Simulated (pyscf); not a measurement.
`[CH3][Br]` + `[Cl]` [doublet] → `[CH3][Cl]` + `[Br]` [doublet], a substitution at C (doublet surface; Br–C broken, C–Cl formed). PySCF, gas phase, ωB97X-D3(BJ)/def2-SVP geometries. MP2 and CC: frozen core, UHF for open shells. ΔMP2 is the change of the MP2 total energy from the triple- to the quadruple-zeta basis. Energies in kJ/mol from the separated reactants.

Small-basis levels: PySCF, no dispersion term, spherical d functions. Open shells are spin-unrestricted. 

**Question.** Quick B3LYP/6-31G*+LANL2DZ single points give ΔE‡ = 35.6 kJ/mol and ΔE = -77.2 kJ/mol. What does CCSD(T)/def2-TZVPP + ΔMP2(QZVPP) give, and how far is the quick result from it?

**Answer.** CCSD(T)/def2-TZVPP + ΔMP2(QZVPP) gives ΔE‡ = 75.2 kJ/mol and ΔE = -40.3 kJ/mol. B3LYP/6-31G*+LANL2DZ lies 39.6 kJ/mol under it in the barrier and 36.9 kJ/mol under it in the reaction energy, so on this step it does not hold to within 12.6 kJ/mol. CCSD(T)/def2-TZVPP + ΔMP2(QZVPP) has limits of its own. Abstraction by the radical was not located in this set and often lies lower. This is the saddle that the search found; another between the same sides may lie lower. The angle at the attacked C is 180°. The CCSD(T) − MP2 part came from the unnamed code, without density fitting, on the same reference. A UHF reference is spin-contaminated (<S²> up to 0.95), which harms MP2 most. The frozen core leaves the outer d or s,p core shells of the metals and heavy elements correlated in the MP2 and CC values, and def2-TZVPP describes them poorly, which can shift differences by a few kcal/mol. Left out: the spin-orbit lowering of Br, Cl, which is large for Br, Se, Te and I. In the def2 sets elements up to Kr have no core potential.
